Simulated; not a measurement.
A run for the program: R-B97M-V/def2-TZVPPD on NH3 (SMILES N) with ghost functions. Files ending in .json are basis or fitting sets from the Basis Set Exchange.

Input:
```yaml
crystal:
  periodic: [false, false, false]
  atoms:
    - {symbol: N, position_ang: [0.03820228, 0.17655272, 0.30490449]}
    - {symbol: H, position_ang: [-0.23874454, -0.74046460, -0.02745915]}
    - {symbol: H, position_ang: [-0.60024194, 0.85723204, -0.09151782]}
    - {symbol: H, position_ang: [0.96518207, 0.37179989, -0.05658345]}
basis:
  gaussian:
    orbitals: def2-TZVPPD.json
    ghost_atoms:
      - {symbol: F, position_ang: [0.01014835, 0.27594024, 2.94085446]}
      - {symbol: H, position_ang: [0.02038903, 0.23968834, 1.97938992]}
hamiltonian:
  xc: {name: B97M-V}
scf: {lower_state_search: off}
```

The log:

```
WARN dft: RAYON_NUM_THREADS=2 ignored (pool sized by the plan → 2); use --threads N
Functional definition: B97M-V
these checks for a lower state are left out or cut short: stability, starts, cluster_reference, orbital_swaps, neighbouring_geometries, increment
integrals: 0.04 GiB planned
600 factors; their error is unknown
mean field: 0.44 GiB planned
mean field evaluation 1: about -1533.1989 eV, gradient 5.7e1 eV
mean field evaluation 2: about -1519.5429 eV, gradient 8.9e1 eV
mean field evaluation 4: about -1539.4380 eV, gradient 9.2e-1 eV
mean field evaluation 8: about -1539.4330 eV, gradient 2.8e-1 eV
mean field evaluation 16: about -1539.4331 eV, gradient 9.7e-6 eV
mean field -1539.43309585 eV, -56.5731228074 hartree, gradient 9.7e-6 eV, S^2 0.000000; 0 other end points of the search recorded, 0 dependent functions left out
reference -1539.43313886 eV, -56.5731243878 hartree; 5, 5 occupied and 140, 140 virtual orbitals, 600 factors
Total energy: -1539.43313886 eV, -56.5731243878 hartree
Checks for a lower state left out: stability, starts, cluster_reference, orbital_swaps, neighbouring_geometries, increment
```

Self-consistency was reached.

Cost: about 1.7 core-seconds (a rough figure).
